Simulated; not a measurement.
**Two structures, one formula**

Two relaxed structures of C₃H₄N (charge -1), singlet (PBE0-D4/def2-TZVPD; forces vanish, vibrations not checked).

A:

C1  (-0.492, 1.026, -0.063)
C2  (0.632, 0.290, 0.043)
C3  (0.040, -1.994, 0.387)
N4  (0.755, -0.938, 0.625)
H5  (-1.441, 0.639, 0.293)
H6  (-0.467, 2.034, -0.468)
H7  (1.576, 0.733, -0.293)
H8  (-0.608, -1.788, -0.537)
(Å)

B:

C1  (-0.515, 1.121, -0.066)
C2  (0.555, 0.286, 0.017)
C3  (0.637, -0.965, 0.698)
N4  (0.100, -2.081, 0.361)
H5  (-1.476, 0.837, 0.355)
H6  (-0.421, 2.138, -0.436)
H7  (1.511, 0.647, -0.372)
H8  (-0.392, -1.983, -0.558)
(Å)

Computed with an electronic-structure code (basis: def2-TZVPPD); correlated methods freeze the cores. B3LYP uses VWN-RPA correlation.

Which structure is lower at CCSD(T), and by how much? (An estimate is asked for; the value comes from the calculation.)

By the calculation: B, by 8.13 kcal/mol (electronic energy, against the other). By their contacts, A is C₃H₄N ([CH][N][CH][CH2]), total charge -1 and B is C₃H₄N ([CH2][CH][C][NH]), total charge -1.

All methods give the same order:

```
   method  E(B) − E(A) (kcal/mol)
   PBE-D4                   -9.94
r2SCAN-D4                   -9.42
  PBE0-D4                   -8.96
 B3LYP-D4                   -8.74
  wB97M-V                   -7.66
       HF                   -5.09
      MP2                   -8.86
     CCSD                   -7.66
  CCSD(T)                   -8.13
```

No T1 diagnostic of these runs exceeds 0.020.

Labels in which every atom is bracketed show which atoms are joined, not bond orders.

For scale, one of the runs: CCSD(T)/def2-TZVPPD, 216 basis functions, launched by `dft run in.yaml --threads 2 --pin off --events-out ev --progress --plain --max-ram 4352MiB`. Hardware: 2 CPU threads of an Arm Neoverse V2, shared host. Wall time 110 s; peak host memory 3.4 GiB.
